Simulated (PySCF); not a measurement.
What does the GFN2-xTB structure of `O=COC1=CC1` look like in three dimensions?

```
atom  x, y, z in Å
O1     1.845    0.871   -1.318
C2     2.033    0.480   -0.209
O3     1.115   -0.025    0.628
C4    -0.160   -0.113    0.206
C5    -1.088    0.047   -0.689
C6    -1.516   -0.544    0.642
H7     3.004    0.471    0.312
H8    -1.406    0.354   -1.652
H9    -1.746   -1.602    0.711
H10   -2.072    0.065    1.347
```

Orientation and origin are arbitrary. Atoms count from 1 in this order. The 3-membered ring C4–C5–C6 has internal angles of 51.2° to 65.6°. The 6 heavy atoms lie in one plane (0.002 Å rms). Of the pairs four or more bonds apart, O1···C5 is among the closest relative to their van der Waals radii: 3.11 Å, 97 % of the sum of Bondi's values. O3 (ester single-bonded oxygen) is bent (angle 118.5°).

Bonds between heavy atoms (Å): O1=C2 1.191, C2–O3 1.340, O3–C4 1.346, C4=C5 1.299, C5–C6 1.518, C4–C6 1.489.

The geometry is computed with GFN2-xTB (gas phase).

Point group: Cs (every atom within 0.08 Å of its image). Not checked by GFN2-xTB frequencies. One conformer, not necessarily the lowest (O1–C2–O3–C4 0°, C2–O3–C4–C5 0°).

Timing: the TDDFT wB97X-D/def2-SVPD run behind this (10 atoms in its input) took 32 s of wall time on one thread of Intel Xeon at 2.7 GHz, with a peak memory of 0.67 GiB. The host was shared with other jobs, which can slow a run.
